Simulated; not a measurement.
**One shape, several levels: BOF (fluoro(oxo)borane)**

Aim: a comparison of 6 runs (B3LYP/STO-3G, SVWN5/STO-3G, UB3LYP/STO-3G, UPBE/STO-3G, CCSDT(Q)/STO-3G, UCCSD(T)/STO-3G) of BOF (fluoro(oxo)borane). 

The results are computed with an electronic-structure code.

53 further runs of the same task are left out: 4 that didn't finish, 49 set aside as unsound or not needed.

### Step 1. The molecule

The species is BOF (3 atoms), meant as a singlet with charge 0. As SMILES, `O=BF`. The B2–O1 distance was set to 1.809 Å, away from the relaxed value.

Bond lengths: B2–F3 1.282 Å. A long bond or contact: O1–B2 1.809 Å.

### Step 2. A single-point energy at B3LYP/STO-3G (run 1)

input.yaml reads:

```yaml
crystal:
  periodic: [false, false, false]
  atoms:
    - {symbol: O, position_ang: [1.464514, -0.841858, 0.714907]}
    - {symbol: B, position_ang: [0.020300, -0.011600, 0.009900]}
    - {symbol: F, position_ang: [-1.003400, 0.576800, -0.489800]}
basis:
  gaussian:
    orbitals: STO-3G
total_charge: 0
hamiltonian:
  xc: {name: B3LYP}
accuracy: high
```

Launch:

```bash
$ dft run input.yaml --threads 1 --pin off --max-ram 2610MiB --events-out events.jsonl --progress --plain --runs-dir runs
```

Output:

```text
Warning: RAYON_NUM_THREADS=1 ignored (pool sized by the plan → 1); use --threads N
Functional definition: B3LYP
  name "B3LYP"
  parameter a0 = 0.2
  parameter ax = 0.72
  parameter ac = 0.81
  exchange = (1 - a0 - ax)*slater_x + ax*b88_x + a0*exact_x
  correlation = (1 - ac)*vwn_rpa_c + ac*lyp_c
238 factors; integrals over basis functions are off by at most 3.9e-8 eV
mean field evaluation 1: about -5351.4534 eV, gradient 4.3e1 eV
mean field evaluation 2: about -5182.7777 eV, gradient 1.4e2 eV
mean field evaluation 4: about -5352.5760 eV, gradient 4.1e1 eV
mean field evaluation 8: about -5354.5513 eV, gradient 3.5e1 eV
mean field evaluation 16: about -5360.0402 eV, gradient 1.8e-8 eV
mean field -5360.04021853 eV, -196.9778448654 hartree, gradient 3.4e-8 eV, S^2 0.000000; 0 other end points of the search recorded, 0 dependent functions left out
reference -5360.04023787 eV, -196.9778455761 hartree; 11, 11 occupied and 4, 4 virtual orbitals, 238 factors
Total energy: -5360.04023787 eV, -196.9778455761 hartree
```

Wall time 0.52 s (1 thread of Intel Xeon Platinum 8488C (Sapphire Rapids), shared host).

### Step 3. The energy at SVWN5/STO-3G (run 2)

input.yaml reads:

```yaml
crystal:
  periodic: [false, false, false]
  atoms:
    - symbol: O
      position_ang: [1.464514, -0.841858, 0.714907]
    - symbol: B
      position_ang: [0.020300, -0.011600, 0.009900]
    - symbol: F
      position_ang: [-1.003400, 0.576800, -0.489800]
basis:
  gaussian:
    orbitals: STO-3G
hamiltonian:
  xc: {name: SVWN5}
accuracy: high
```

Launch:

```bash
$ dft run input.yaml --threads 1 --pin off --max-ram 2610MiB --events-out events.jsonl --progress --plain --runs-dir runs
```

Output:

```text
Warning: RAYON_NUM_THREADS=1 ignored (pool sized by the plan → 1); use --threads N
Functional definition: SVWN5
  name "SVWN5"
  exchange = slater_x
  correlation = vwn5_c
238 factors; integrals over basis functions are off by at most 3.9e-8 eV
mean field evaluation 1: about -5311.7293 eV, gradient 4.5e1 eV
mean field evaluation 2: about -5119.2936 eV, gradient 1.5e2 eV
mean field evaluation 4: about -5316.9736 eV, gradient 3.6e1 eV
mean field evaluation 8: about -5319.0692 eV, gradient 2.3e1 eV
mean field evaluation 16: about -5320.6968 eV, gradient 1.0e-6 eV
mean field -5320.69684240 eV, -195.5320024602 hartree, gradient 7.7e-9 eV, S^2 0.000000; 0 other end points of the search recorded, 0 dependent functions left out
reference -5320.69684358 eV, -195.5320025038 hartree; 11, 11 occupied and 4, 4 virtual orbitals, 238 factors
Total energy: -5320.69684358 eV, -195.5320025038 hartree
```

Wall time 0.3 s (1 thread of Intel Xeon Platinum 8488C (Sapphire Rapids), shared host).

Runs 3 to 5 aren't shown in full; the table further down has their settings and results.

### Step 4. The energy at UCCSD(T)/STO-3G (run 6)

run.yaml reads:

```yaml
crystal:
  periodic: [false, false, false]
  atoms:
    - {symbol: O, position_ang: [1.464514, -0.841858, 0.714907]}
    - {symbol: B, position_ang: [0.020300, -0.011600, 0.009900]}
    - {symbol: F, position_ang: [-1.003400, 0.576800, -0.489800]}
basis:
  gaussian:
    orbitals: STO-3G
magnetization:
  spin_polarized: true
  initial_magnetization: 0
correlation:
  method: ccsd_t
  frozen_orbitals: {B: 1, F: 1, O: 1}
accuracy: high
scf:
  omitted_lower_state_checks: [cluster_reference, increment]
```

Launch:

```bash
$ dft run run.yaml --threads 1 --pin off --max-ram 2610MiB --events-out events.jsonl --progress --plain --runs-dir runs
```

Output:

```text
Warning: RAYON_NUM_THREADS=1 ignored (pool sized by the plan → 1); use --threads N
[... 34 lines left out ...]
3 core orbitals not correlated: weight in the atoms' cores, before any rotation towards them, 1.000 or more for the frozen orbitals, at most 0.000 for the correlated occupied ones
[... 54 lines left out ...]
Total energy: -5341.06314687 eV, -196.2804503447 hartree
Checks for a lower state left out: cluster_reference, increment
```

Wall time 2.3 s (1 thread of Intel Xeon Platinum 8488C (Sapphire Rapids), shared host).

### Step 5. The series

```csv
run,level,frozen core orbitals,energy (Eh),wall time
1,B3LYP/STO-3G,–,-196.977846,0.52 s
2,SVWN5/STO-3G,–,-195.532003,0.3 s
3,UB3LYP/STO-3G,–,-196.977846,0.9 s
4,UPBE/STO-3G,–,-196.800055,0.85 s
5,CCSDT(Q)/STO-3G,3,-196.303470,0.5 s
6,UCCSD(T)/STO-3G,3,-196.280450,2.3 s
```

### Step 6. Results

```
                                          quantity          value
                               run 6: total energy  -196.28045 Eh
run 6: correlation energy (3 core orbitals frozen)     -158.7 mEh
                             run 6: (T) correction     -14.13 mEh
          run 6: ⟨S²⟩ of the reference determinant          1.331
                              run 6: T1 diagnostic          0.157
```

What this shows: Totals of different functionals can't be ranked against each other. In runs 1, 2, 3, 4, 5, 6 the basis is minimal, so the values are rough. Spin contamination of the reference: run 6 ⟨S²⟩ = 1.33. Where it is this large, the reference is a mixture of spin states, and values that rest on it are in doubt. All runs together took 5.4 s, the longest 2.3 s.
